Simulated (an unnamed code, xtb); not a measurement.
# C3H3NS: which of two isomers lies lower

Structure a is `N#CCC=S`, a singlet and structure b is `N#C[C@@H]1CS1`, a singlet. Both are isolated molecules in the gas phase, relaxed with B3LYP-D3(BJ)/def2-SVP; the shapes shown needn't be the lowest conformers.

a (Å):

```xyz
8

C    -0.5261    1.0998    1.3734
C    -0.4802   -0.3224    1.0258
C     0.4106   -1.1194    1.9565
N    -0.5433    2.2181    1.6736
S     0.0375   -2.5674    2.5657
H    -1.4951   -0.7479    1.0131
H    -0.0746   -0.4113   -0.0003
H     1.3768   -0.6384    2.1811
```

b (Å):

```xyz
8

C    -1.5499   -1.4749    0.3081
C    -1.2876   -0.0680    0.1086
C    -0.1193    0.5706    0.7842
N    -1.7633   -2.6050    0.4549
S    -1.7253    1.0849    1.4701
H    -1.5508    0.2897   -0.8933
H     0.4284    1.3300    0.2174
H     0.4978   -0.0583    1.4332
```

Quicker runs give these differences E(b) − E(a): GFN2-xTB −0.281 eV; HF/STO-3G −0.628 eV (at GFN2-xTB geometries); r2SCAN-D4/def2-SVP −0.110 eV (at GFN2-xTB geometries).

**Question.** Estimate E(b) − E(a) at the level CCSD(T)/def2-SVP + ΔMP2/def2-TZVPP.

**Answer.** Too close to call at this level: CCSD(T)/def2-SVP + ΔMP2/def2-TZVPP gives E(b) − E(a) = −0.039 eV.

The same difference at several levels:

```tsv
level	geometry	E(b) − E(a) (eV)	departure from the last row (eV)	job, with rough time for the two
GFN2-xTB	GFN2-xTB	−0.281	−0.242	optimisation
HF/STO-3G	GFN2-xTB	−0.628	−0.589	single point, 0.46 s
r2SCAN-D4/def2-SVP	GFN2-xTB	−0.110	−0.071	single point, 3.3 s
B3LYP-D3(BJ)/def2-SVP	B3LYP-D3(BJ)/def2-SVP	+0.011	+0.050	optimisation, 43 s
HF/def2-SVP	B3LYP-D3(BJ)/def2-SVP	+0.097	+0.136	part of the CCSD(T) run
MP2/def2-SVP	B3LYP-D3(BJ)/def2-SVP	−0.018	+0.021	part of the CCSD(T) run
CCSD(T)/def2-SVP	B3LYP-D3(BJ)/def2-SVP	+0.089	+0.128	single point
CCSD(T)/def2-SVP + ΔMP2/def2-TZVPP	B3LYP-D3(BJ)/def2-SVP	−0.039		single point, 20 s
```

As drawn, b has 2 C–S in place of 1 C=S. Structure a has no ring, b a 3-membered ring.

The largest departure from CCSD(T)/def2-SVP + ΔMP2/def2-TZVPP is that of HF/STO-3G, 0.589 eV. The last row adds to CCSD(T) the change of the MP2 difference between the two basis sets, here −0.128 eV.

With harmonic frequencies from B3LYP-D3(BJ)/def2-SVP (ideal gas, rigid rotor, one conformer each, 298.15 K, 1 atm): on the last row, ΔE + ΔZPE = −0.015, ΔH = −0.030, ΔG = +0.017 eV.

The correlated steps freeze 9 core orbitals. Programs: unnamed code, xtb 6.7.1; the last row on 2 threads of Intel(R) Xeon(R) Processor @ 2.70GHz on a shared host.
